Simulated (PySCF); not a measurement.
Fill in the blanks.

Species: C3H4N (doublet state).
InChI=1S/C3H4N/c1-2-3-4/h2H,1H3

```tsv
property	level	value
rotational constants A, B, C	PBE0-D3(BJ)/def2-SVP	?
dipole moment	PBE0-D3(BJ)/def2-SVP	3.83 D
isotropic g value	unrestricted B3LYP/IGLO-III on C N, pcH-1 on H, mean-field spin–orbit	?
spin squared ⟨S²⟩	unrestricted B3LYP/IGLO-III on C N, pcH-1 on H	?
largest isotropic hyperfine couplings (means over sets of like nuclei)	unrestricted B3LYP/IGLO-III on C N, pcH-1 on H	?
```

Gas-phase values; electronic properties from PySCF, density fitting. Geometry: PBE0-D3(BJ)/def2-SVP; no solvent or vibrations. Couplings of like nuclei are plain means over topologically equivalent atoms, as if these changed places fast (by rotation of a methyl-like group, say); in this geometry the members of some sets differ.

Q: The largest isotropic hyperfine couplings (means over sets of like nuclei)?

A: 13C +71.8, 1H +68.6 (×3), 1H -58.7, 13C -57.7, 13C -28.5 MHz.

Q: The rotational constants A, B, C?

A: 38.757, 4.592, 4.214 GHz.

Q: The isotropic g value?

A: 2.00301.

Q: What is the spin squared ⟨S²⟩?

A: 0.765.

g_iso is shifted by about +690 ppm from the free-electron value 2.002319. The rotational constants make it an asymmetric top with κ = (2B − A − C)/(A − C) = -0.98, nearer the prolate limit (−1). At 9.50 GHz, hν = g·μB·B₀ (B₀ the magnetic field) puts the centre of the isotropic spectrum, to first order, at 338.9 mT. In atomic units the dipole is 1.51 e·bohr (1 au = 2.5417 D). ⟨S²⟩ is 0.015 above the pure-spin value S(S + 1) = 0.75.

Time and hardware: of two timed runs behind this (inputs of 8 atoms), the shorter took 21 s of wall time and the longer 25 s, on one thread (processor not recorded). For example: PBE0-D3(BJ)/def2-SVP geometry optimisation, 21 s.
